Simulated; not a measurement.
Two isomers of C5H12O: A = `CCCC(C)O`, B = `CCCCOC`.

Computed with an electronic-structure code on PBE0-D4/def2-TZVP structures; ΔE is electronic, products minus reactants. CCSD(T)/CBS is the MP2 limit (def2-TZVPP, def2-QZVPP) plus CCSD(T) − MP2 in def2-TZVPP, frozen cores. Functionals use def2-TZVPP. Each species was taken in one conformer, which may not be the lowest.

(1) Which isomer does CCSD(T)/CBS put lower? Give the gap. (Best estimate.)

(2) Give E(B) − E(A) in kJ/mol with CCSD(T)/def2-TZVPP, CCSD/def2-TZVPP, r2SCAN-D4, MP2/def2-TZVPP, LDA (SPW92), PBE0-D4, B2PLYP. (An estimate is asked.)

Largest T1 diagnostic: 0.009.

Results:

(1) The calculation gave: A, by 54.8 kJ/mol.

(2) Computed: CCSD(T)/def2-TZVPP 52.2, CCSD/def2-TZVPP 50.8, r2SCAN-D4 50.0, MP2/def2-TZVPP 56.7, LDA (SPW92) 53.3, PBE0-D4 50.3, B2PLYP 46.4. None reverses the order clearly.

Leaving LDA and LC-ωPBE aside and taking each functional with its dispersion term where it has one, the values, not all of them listed here, spread over 9.2 kJ/mol, from BLYP-D4 to PBE-QIDH. LDA lies +7.4 kJ/mol from PBE without D4. The D4 term adds +4.2 kJ/mol with B3LYP and +2.2 kJ/mol with PBE0; it sums over pairs of atoms, weighted by their polarisabilities, and B3LYP, whose exchange is more repulsive, gets the larger term.

B3LYP here is the variant with VWN-RPA as its local correlation; programs differ in this.

Wall times of runs on species here (18 atoms): LC-wPBE/def2-TZVPP single point (2 runs), 3 to 3.5 s each; r2SCAN-D4/def2-TZVPP single point (2 runs), 4.1 to 4.5 s each; MP2/def2-QZVPP single point (2 runs), 4.9 to 5.5 s each; PBE0-D4/def2-TZVP relaxation (2 runs), 11 to 17 s each. They ran on one NVIDIA H100 GPU, with 2 threads of AMD EPYC 7R13. The hosts and some GPUs were shared, and the program was a development build.
